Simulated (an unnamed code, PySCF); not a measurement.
Pulling on the Al1–H2 bond in AlH3 (SMILES [AlH3]) (multiplicity 1 held, fragments rigid). Energies count from the point at 1.580 Å.
Geometry at that point (charge 0, multiplicity 1):
```xyz
4

Al     0.0000     0.0000     0.0000
H      1.5733    -0.1462    -0.0016
H     -0.9132    -1.2895     0.0010
H     -0.6601     1.4356     0.0006
```

Unrestricted levels (U-) break spin symmetry where that is lower. Active spaces are followed from a long bond inwards. Levels need not reach the same state.

Frozen-core correlation. Rows in 6-31G* carry no dispersion term and start afresh at each structure (6-31G* with six Cartesian d functions).

Codes used: unnamed code (Gaussian basis) for Hartree–Fock, density functionals and correlated methods; PySCF for 6-31G* rows.

Energies in kcal/mol.

```tsv
R (Å)	R-B3LYP/6-31G*	U-wB97X-V/cc-pV(T+d)Z	U-MP2/cc-pV(T+d)Z	FIC-MRCISD+Q on CASSCF(2,2)/cc-pV(T+d)Z
1.264	26.2	24.9	24.6	24.9
1.422	5.5	5.0	4.7	4.9
1.580	0.0	0.0	0.0	0.0
1.738	2.8	3.2	3.5	3.1
1.896	10.0	10.6	11.3	10.4
2.133	24.1	25.4	26.5	24.5
2.370	39.0	41.4	45.1	39.1
2.765	61.8	66.3	70.5	59.8
3.160	80.2	80.5	79.4	73.8
3.634	96.6	86.7	82.9	82.5
4.266	111.0	88.7	84.1	86.4
5.056	120.9	89.0	84.3	87.4
```

Doubts at one or more of the structures used: a restricted determinant that unrestricted orbitals would lower (R-B3LYP/6-31G*); a spin-contaminated determinant (U-wB97X-V/cc-pV(T+d)Z, U-MP2/cc-pV(T+d)Z).

The unnamed code is a quantum-chemistry and plane-wave program.
